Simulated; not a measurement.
A first try at a rigid scan of one bond length of H₅NOSi, SMILES N[SiH2]O, using the Python package of the program (0.2.0).

The script reads `h5nosi.xyz`:
```text
8

N    -0.77260    0.74390   -0.75540
Si    0.49040    0.19960    0.10790
O    -0.07740   -1.26400    0.61310
H    -0.96790    0.11420   -1.48800
H    -1.62450    0.78260   -0.16520
H     0.74770    1.09520    1.26290
H     1.67300    0.02640   -0.78680
H     0.62350   -1.75510    1.15570
```

Script `run_scan.py`:
```python
"""Potential curve of H5NOSi along one bond."""

from dataclasses import dataclass

import dft as az
import matplotlib.pyplot as plt
import numpy as np


@dataclass
class Options:
    basis_set: str = "def2-SVP"
    level: str = "mp2"
    charge: int = 1


cfg = Options()


def main() -> None:
    molecule = az.Crystal.molecule_from_extxyz("h5nosi.xyz")

    symbols = [site.symbol for site in molecule.cartesian_sites]
    start = np.array([site.position_ang for site in molecule.cartesian_sites])
    axis = (start[7] - start[2]) / np.linalg.norm(start[7] - start[2])
    moving = [7]
    lengths, energies = [0.892, 0.932, 0.973, 1.013, 1.054, 1.094, 1.135, 1.196], []
    for length in lengths:
        xyz = start.copy()
        xyz[moving] += (length - np.linalg.norm(start[7] - start[2])) * axis
        point = az.Crystal.molecule()
        for symbol, xyz in zip(symbols, xyz):
            point = point.atom(symbol, xyz.tolist())
        base = (
            point.calculation()
            .basis(gaussian=cfg.basis_set)
            .correlation(cfg.level)  # correlation on top of the mean field
            .charge(cfg.charge)  # electrons removed from the neutral system
        )
        rep = base.run().report
        energies.append(rep["free_energy_ev"])
        print(f"r = {length:6.3f} A  E = {energies[-1]:.5f} eV  <S^2> = {abs(rep['mean_field']['state']['spin_squared']):.3f}")

    # quartic fit about the minimum
    fit = np.polynomial.Polynomial.fit(lengths, np.array(energies) - min(energies), 4).convert()
    roots = [r.real for r in fit.deriv().roots() if abs(r.imag) < 1e-9 and fit.deriv(2)(r.real) > 0]
    r_e = min(roots, key=lambda r: abs(r - lengths[int(np.argmin(energies))]))
    print(f"minimum of the fit at {r_e:.4f} A, force constant {fit.deriv(2)(r_e):.2f} eV/A^2")
    plt.figure(figsize=(4.5, 3))
    plt.plot(lengths, np.array(energies) - min(energies), "o-")
    plt.xlabel("bond length (A)")
    plt.ylabel("E - E(min) (eV)")
    plt.tight_layout()
    plt.savefig("scan.png", dpi=100)


if __name__ == "__main__":
    main()
```

```console
$ python run_scan.py
r =  0.892 A  E = -11458.26104 eV  <S^2> = 0.750
r =  0.932 A  E = -11458.41227 eV  <S^2> = 0.750
r =  0.973 A  E = -11458.45521 eV  <S^2> = 0.750
r =  1.013 A  E = -11458.41398 eV  <S^2> = 0.750
r =  1.054 A  E = -11458.30758 eV  <S^2> = 0.750
r =  1.094 A  E = -11458.15707 eV  <S^2> = 0.750
r =  1.135 A  E = -11457.96775 eV  <S^2> = 0.750
r =  1.196 A  E = -11457.64161 eV  <S^2> = 0.750
minimum of the fit at 0.9712 A, force constant 51.99 eV/A^2
```

The script ran to its end, but the result can't be trusted. Why?

The fault: the net charge is wrong for this system. The change:

```diff
--- before
+++ after
@@ -13,3 +13,2 @@
     level: str = "mp2"
-    charge: int = 1
 
@@ -37,3 +36,2 @@
             .correlation(cfg.level)  # correlation on top of the mean field
-            .charge(cfg.charge)  # electrons removed from the neutral system
         )
```

After the fix:

Output of `python run_scan.py`:
```text
r =  0.892 A  E = -11468.73199 eV  <S^2> = 0.000
r =  0.932 A  E = -11468.87386 eV  <S^2> = 0.000
r =  0.973 A  E = -11468.90793 eV  <S^2> = 0.000
r =  1.013 A  E = -11468.85875 eV  <S^2> = 0.000
r =  1.054 A  E = -11468.74492 eV  <S^2> = 0.000
r =  1.094 A  E = -11468.58786 eV  <S^2> = 0.000
r =  1.135 A  E = -11468.39250 eV  <S^2> = 0.000
r =  1.196 A  E = -11468.05861 eV  <S^2> = 0.000
minimum of the fit at 0.9673 A, force constant 52.94 eV/A^2
```

Caveats:
- Total energies depend on the basis set; only differences at equal settings carry meaning.
- The rest of the molecule is held rigid at a force-field or estimated start geometry, and the basis set is modest; single-reference methods fail as a bond breaks.
- The orbitals are restricted, so S² is zero by construction.
- S² is that of the Hartree-Fock reference.
- Hardware and time: 4.1 s on 1 thread of Arm Neoverse V2 (shared host), peak memory 0.22 GiB.

(Lines on the test bed's own set-up are left out of the output.)
